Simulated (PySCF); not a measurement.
**Two-photon absorption: allylamine (SMILES C=CCN)**

Geometry (Å), atoms numbered from 1 in this order:
```xyz
11

C     1.777    0.052   -0.456
C     0.714    0.228    0.316
C    -0.590   -0.473    0.132
N    -1.669    0.498    0.014
H     2.703    0.584   -0.274
H     1.759   -0.638   -1.294
H     0.748    0.937    1.141
H    -0.794   -1.080    1.023
H    -0.508   -1.170   -0.716
H    -2.568    0.035   -0.012
H    -1.572    1.025   -0.845
```

Method: PySCF 2.14.0, TDDFT CAM-B3LYP/def2-TZVPD excited states, vertical, gas phase. Geometry: PBE0-D3(BJ)/def2-TZVP.

How strongly do the lowest singlets absorb one photon, and two photons of half the energy?

δ for parallel linear polarisation; σ at the peak of a Lorentzian of half width 0.1 eV, single beam; Ω is circular over linear.
```csv
state,E (eV),f,photon λ (nm),δ (au),σ (GM),Ω,main
S1,6.01,0.019,413,22.4,0.30,1.48,HOMO→LUMO 0.84
S2,6.79,0.028,365,41.3,0.70,1.10,"HOMO→LUMO+1 0.57, HOMO→LUMO+2 0.30"
S3,7.06,0.071,351,25.6,0.47,1.48,"HOMO−1→LUMO 0.40, HOMO−1→LUMO+1 0.30"
S4,7.28,0.023,341,14.8,0.29,0.78,"HOMO→LUMO+4 0.56, HOMO→LUMO+3 0.15"
S5,7.38,0.276,336,88,1.76,0.65,"HOMO−1→LUMO 0.42, HOMO−1→LUMO+1 0.34"
S6,7.51,0.025,330,69.2,1.43,1.00,"HOMO→LUMO+3 0.45, HOMO→LUMO+4 0.19"
```

Among these, the strongest one-photon state is S5, the strongest two-photon state S5, with a dipole change of 1.1 D (relaxed, norm of the difference vector).

Time and hardware: the PySCF run behind this (11 atoms in its input) took 27 s (wall time) on one thread of Arm Neoverse V1. The host was shared, so the time is rough.
